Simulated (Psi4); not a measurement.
# CH2BN (BH2(CN)): B3LYP/6-31G(d) (spherical functions)

Aim: the vertical singlet–triplet gap of CH2BN (BH2(CN)) at B3LYP/6-31G* (spherical functions), from 2 runs. 

The results are computed with Psi4 1.11.

1 further run of the same task is left out (set aside as unsound or not needed).

## 1. Starting point

CH2BN has 5 atoms, charge 0, and is taken as a singlet. As SMILES, `[H]B([H])C#N`. The shape is that of a GFN2-xTB optimisation.

Bond lengths: B1–C4 1.511 Å, C4–N5 1.149 Å, B1–H2 1.166 Å, B1–H3 1.166 Å. Angles: B1–C4–N5 180.0°, H2–B1–C4 118.9°, H3–B1–C4 118.9°, H2–B1–H3 122.2°.

## 2. Energy and forces at B3LYP/6-31G(d) (spherical functions)

Input file ch2bn.xyz:

```xyz
5
CH2BN
B      0.303740     0.527560     0.008500
H      1.468860     0.505990     0.058320
H     -0.298270     1.526000    -0.026970
C     -0.450670    -0.781610    -0.012050
N     -1.023660    -1.777940    -0.027800
```

Input file job.py:

```python
import psi4

psi4.set_memory('1600 MB')
psi4.set_num_threads(1)
psi4.core.set_output_file('ch2bn.out', False)

with open('ch2bn.xyz') as f:
    atoms = ''.join(f.readlines()[2:])
geom = psi4.geometry('0 1\n' + atoms + 'symmetry c1\nno_reorient\nno_com')

psi4.set_options({
    'basis': '6-31G*',
    'puream': True,
    'e_convergence': 1e-09,
    'd_convergence': 1e-08,
    'scf_type': 'pk',
    'dft_radial_points': 99,
    'dft_spherical_points': 590,
})

energy_value = psi4.gradient("b3lyp")
print('gradient / Eh bohr^-1')
print(energy_value.np.round(6))
```

The run is started by

```
$ python job.py
```

ch2bn.out:

```text
[...]
  Running in c1 symmetry.
[...]
  Nuclear repulsion =   46.535006320143779
[...]
  Multiplicity = 1
[...]
  Nalpha       = 10
  Nbeta        = 10
[...]
    Number of basis functions: 46
[...]
   @RKS iter   1:  -118.76273333072282   -6.18519e-01   9.63619e-03 ADIIS/DIIS
[...]
   @RKS iter  10:  -118.87181319484534   -8.05755e-12   6.87502e-09 DIIS
[...]
    Orbital Energies [Eh]
    ---------------------
    Doubly Occupied:
       1A    -14.361023     2A    -10.219743     3A     -6.803198
       4A     -0.925262     5A     -0.617458     6A     -0.452439
       7A     -0.416651     8A     -0.375298     9A     -0.370730
      10A     -0.341099
[...]
  @RKS Final Energy:  -118.87181319484534
   => Energetics <=
    Nuclear Repulsion Energy =             46.5350063201437791
    One-Electron Energy =                -251.0957357768875511
    Two-Electron Energy =                  99.5093549885036026
    DFT Exchange-Correlation Energy =     -13.8204387266051683
    Empirical Dispersion Energy =           0.0000000000000000
    VV10 Nonlocal Energy =                  0.0000000000000000
    Total Energy =                       -118.8718131948453447
[...]
 Multipole Moments:
 ------------------------------------------------------------------------------------
     Multipole            Electronic (a.u.)      Nuclear  (a.u.)        Total (a.u.)
 ------------------------------------------------------------------------------------
 L = 1.  Multiply by 2.5417464519 to convert [e a0] to [Debye]
 Dipole X            :         14.0617667          -13.5688950            0.4928717
 Dipole Y            :         24.4125963          -23.5562865            0.8563098
 Dipole Z            :          0.3786044           -0.3648116            0.0137928
 Magnitude           :                                                    0.9881190
[...]
  -Total Gradient:
     Atom            X                  Y                   Z
    ------   -----------------  -----------------  -----------------
       1        0.001727047939     0.002914810095     0.000109591560
       2       -0.011969339657    -0.000410506898    -0.000532371928
       3        0.005627456049    -0.010550421735     0.000316765321
       4       -0.015322176264    -0.026564769037    -0.000441653229
       5        0.019936567374     0.034610069250     0.000547651665
[...]
```

Standard output:

```text
gradient / Eh bohr^-1
[[ 0.001727  0.002915  0.00011 ]
 [-0.011969 -0.000411 -0.000532]
 [ 0.005627 -0.01055   0.000317]
 [-0.015322 -0.026565 -0.000442]
 [ 0.019937  0.03461   0.000548]]
```

Wall time 16 s (1 thread of Intel Xeon Platinum 8175M at 2.50GHz (Skylake/Cascade Lake), shared host); peak memory 0.56 GiB.

## 3. The triplet: a single-point energy at UB3LYP/6-31G(d) (spherical functions)

ch2bn.xyz is that of step 2.

Input file calc.py:

```python
import psi4

psi4.set_memory('1600 MB')
psi4.set_num_threads(1)
psi4.set_output_file('run.log', False)

with open('ch2bn.xyz') as f:
    atoms = ''.join(f.readlines()[2:])
m = psi4.geometry('0 3\n' + atoms + 'symmetry c1\nno_reorient\nno_com')

psi4.set_options({
    'basis': '6-31G*',
    'reference': 'uks',
    'puream': True,
    'e_convergence': 1e-09,
    'd_convergence': 1e-08,
    'scf_type': 'pk',
    'dft_radial_points': 99,
    'dft_spherical_points': 590,
    'maxiter': 200,
})

e_tot, wfn = psi4.energy("b3lyp", return_wfn=True)
psi4.oeprop(wfn, "MULLIKEN_CHARGES", "LOWDIN_CHARGES", "WIBERG_LOWDIN_INDICES")
print('E =', round(e_tot, 9))
for k, v in sorted(psi4.core.scalar_variables().items()):
    print(f'{k:45s} {v:18.10f}')
```

The run is started by

```
$ python calc.py
```

run.log, cut to the lines that bear on the results:

```text
[...]
  Running in c1 symmetry.
[...]
  Nuclear repulsion =   46.535006320143779
[...]
  Multiplicity = 3
[...]
  Nalpha       = 11
  Nbeta        = 9
[...]
    Number of basis functions: 46
[...]
   @UKS iter   1:  -118.57380742520371   -4.29594e-01   1.02642e-02 ADIIS/DIIS
[...]
   @UKS iter  17:  -118.71587601448319   -1.77636e-12   3.51802e-09 DIIS
[...]
   @S^2 Observed:                2.013878328E+00
[...]
  @UKS Final Energy:  -118.71587601448319
   => Energetics <=
    Nuclear Repulsion Energy =             46.5350063201437791
    One-Electron Energy =                -250.6663026248685924
    Two-Electron Energy =                  99.2013869754465674
    DFT Exchange-Correlation Energy =     -13.7859666852049561
    Empirical Dispersion Energy =           0.0000000000000000
    VV10 Nonlocal Energy =                  0.0000000000000000
    Total Energy =                       -118.7158760144831859
[...]
 Multipole Moments:
 ------------------------------------------------------------------------------------
     Multipole            Electronic (a.u.)      Nuclear  (a.u.)        Total (a.u.)
 ------------------------------------------------------------------------------------
 L = 1.  Multiply by 2.5417464519 to convert [e a0] to [Debye]
 Dipole X            :         13.8300191          -13.5688950            0.2611241
 Dipole Y            :         24.0107060          -23.5562865            0.4544194
 Dipole Z            :          0.3717858           -0.3648116            0.0069742
 Magnitude           :                                                    0.5241483
[...]
  Mulliken Charges: (a.u.)
   Center  Symbol    Alpha    Beta     Spin     Total
       1     B     3.09325  2.17027  0.92298 -0.26353
       2     H     0.51873  0.38434  0.13439  0.09694
       3     H     0.51877  0.38431  0.13446  0.09692
       4     C     2.88803  2.84150  0.04652  0.27047
       5     N     3.98122  3.21958  0.76165 -0.20080
   Total alpha = 11.00000, Total beta =  9.00000, Total charge =  0.00000
  Lowdin Charges: (a.u.)
   Center  Symbol    Alpha    Beta     Spin     Total
       1     B     3.17096  2.26646  0.90451 -0.43742
[...]
```

On the terminal:

```text
E = -118.715876014
CURRENT ENERGY                                   -118.7158760145
CURRENT REFERENCE ENERGY                         -118.7158760145
DD SOLVATION ENERGY                                 0.0000000000
DFT FUNCTIONAL TOTAL ENERGY                      -118.7158760145
DFT TOTAL ENERGY                                 -118.7158760145
DFT VV10 ENERGY                                     0.0000000000
DFT XC ENERGY                                     -13.7859666852
GRID ELECTRONS ALPHA                               10.9999999896
GRID ELECTRONS BETA                                 8.9999999606
GRID ELECTRONS TOTAL                               19.9999999501
NUCLEAR REPULSION ENERGY                           46.5350063201
ONE-ELECTRON ENERGY                              -250.6663026249
PCM POLARIZATION ENERGY                             0.0000000000
PE ENERGY                                           0.0000000000
SCF ITERATION ENERGY                             -118.7158760145
SCF ITERATIONS                                     17.0000000000
SCF TOTAL ENERGY                                 -118.7158760145
TWO-ELECTRON ENERGY                                99.2013869754
XC GRID RADIAL POINTS                              99.0000000000
XC GRID SPHERICAL POINTS                          590.0000000000
XC GRID TOTAL POINTS                           277166.0000000000
```

Wall time 33 s (1 thread of Intel Xeon Platinum 8175M at 2.50GHz (Skylake/Cascade Lake), shared host); peak memory 0.56 GiB.

## 4. What came out

At B3LYP/6-31G* (spherical functions):

| quantity | value |
| --- | --- |
| singlet: total energy | -118.87181 Eh |
| singlet: dipole moment | 2.51 D |
| singlet: HOMO energy | -9.28 eV |
| singlet: LUMO energy | -3.24 eV |
| singlet: HOMO–LUMO gap | 6.04 eV |
| singlet: largest force on an atom | 2.054 eV/Å |
| triplet: total energy | -118.71588 Eh |
| triplet: dipole moment | 1.33 D |
| triplet: HOMO energy (highest over α and β) | -5.20 eV |
| triplet: ⟨S²⟩ | 2.014 |
| vertical energy of the triplet above the singlet | 4.243 eV |

At this shape the triplet lies 4.24 eV (409 kJ/mol) above the singlet. The largest force (singlet) is 2.05 eV/Å: the shape isn't a stationary point for this species at this level.
